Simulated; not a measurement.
Two isomers of C3H3F2N: A = `N=C1[C@@H](F)[C@@H]1F`, B = `NC=C=C(F)F`.

Calculated with an electronic-structure code (gas phase, PBE0-D4/def2-TZVP geometries, no zero-point term in ΔE). CCSD(T)/CBS adds triple-zeta CCSD(T) − MP2 to the extrapolated MP2 energy (def2 sets, frozen cores). DFT in def2-TZVPP. B3LYP here is the variant with VWN-RPA as its local correlation; programs differ in this. Each species was taken in one conformer, which may not be the lowest.

A:

```xyz
9

N     1.225    1.464    0.316
C     0.411    0.536    0.122
C    -0.024   -0.715   -0.532
F     0.523   -1.932   -0.284
C    -0.890   -0.033    0.500
F    -2.086    0.493    0.139
H     2.101    1.288   -0.182
H    -0.351   -0.600   -1.565
H    -0.910   -0.500    1.485
```

B:

```xyz
9

N    -1.5530   -0.4357   -0.7808
C    -0.8088    0.2307    0.1526
C     0.4991    0.2152    0.2734
C     1.7774    0.2760    0.4156
F     2.5945    1.1112   -0.2127
F     2.5103   -0.4939    1.2093
H    -2.5223   -0.5968   -0.5722
H    -1.0982   -1.1635   -1.3054
H    -1.3990    0.8567    0.8203
```

(1) Which is lower in electronic energy at CCSD(T)/CBS, and by how much? (Estimate.)

(2) Give E(B) − E(A) in kcal/mol with PBE-D4, MP2/def2-TZVPP, CCSD/def2-TZVPP, B3LYP, ωB97M-V, r2SCAN-D4, CCSD(T)/def2-TZVPP. (Best estimate.)

Largest T1 diagnostic: 0.014.

Results:

(1) Computed: B, by 15.7 kcal/mol.

(2) Computed: PBE-D4 -18.5, MP2/def2-TZVPP -15.7, CCSD/def2-TZVPP -14.4, B3LYP -20.0, ωB97M-V -16.2, r2SCAN-D4 -19.2, CCSD(T)/def2-TZVPP -15.1. None reverses the order clearly.

From PBE to PBE0 (25 % exact exchange), in def2-TZVPP and without D4, E(B) − E(A) moves by +2.0 kcal/mol.

Wall-clock times of runs on species here (9 atoms): PBE-D4/def2-TZVPP single point (2 runs), 1.6 to 2 s each; r2SCAN-D4/def2-TZVPP single point (2 runs), 3 to 3.3 s each; wB97M-V/def2-TZVPP single point (2 runs), 6.5 to 8 s each; CCSD(T)/def2-TZVPP single point (2 runs), 1.8 to 2.3 min each. They ran on 4 threads of Arm Neoverse V1 or Arm Neoverse V2. The hosts were shared, so the times are rough. The program was a development build.
